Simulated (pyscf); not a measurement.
HF (SMILES F) + HO–Nb(F)(F)(F)–F (SMILES [OH][Nb]([F])([F])([F])[F]) -> F–Nb(F)(F)(F)–F (SMILES [F][Nb]([F])([F])([F])[F]) + H₂O (SMILES O), a four-centre exchange (singlet surface; F–H, Nb–O broken, F–Nb, H–O formed). Optimised with ωB97X-D3(BJ)/def2-SVP in PySCF. Energies in eV from the separated reactants.

Small-basis levels: PySCF, no dispersion term, spherical d functions. 

Question: Quick B3LYP/6-31G*+LANL2DZ single points give ΔE‡ = -0.69 eV and ΔE = -0.68 eV. What does ωB97M-D3(BJ)/def2-TZVP give, and how far is the quick result from it?

Answer: ωB97M-D3(BJ)/def2-TZVP gives ΔE‡ = -0.20 eV and ΔE = -0.32 eV. B3LYP/6-31G*+LANL2DZ lies 0.48 eV under it in the barrier and 0.36 eV under it in the reaction energy, so on this step it does not hold to within 0.13 eV. ωB97M-D3(BJ)/def2-TZVP has limits of its own. On the reactant side the descent ends in an adduct with a F–Nb contact, 0.36 eV under the separated species and 0.12 eV under the saddle at ωB97X-D3(BJ)/def2-TZVP. On the product side the descent ends in an adduct with a Nb–O contact (not fully relaxed), 0.97 eV under the separated species and 1.04 eV under the saddle at ωB97X-D3(BJ)/def2-TZVP. At ωB97M-D3(BJ) the saddle lies under the separated reactants, which points to a path from their complex (located at ωB97X-D3(BJ) alone). What is counted as formed (F–Nb) is already present as a longer contact in the reactant adduct; forming that adduct is a step of its own. What is counted as broken (Nb–O) persists as a longer contact in the product adduct; parting that adduct is a step of its own. One saddle was located; it need not be the lowest between these sides. In the def2 sets elements past Kr carry core potentials, without spin-orbit coupling.
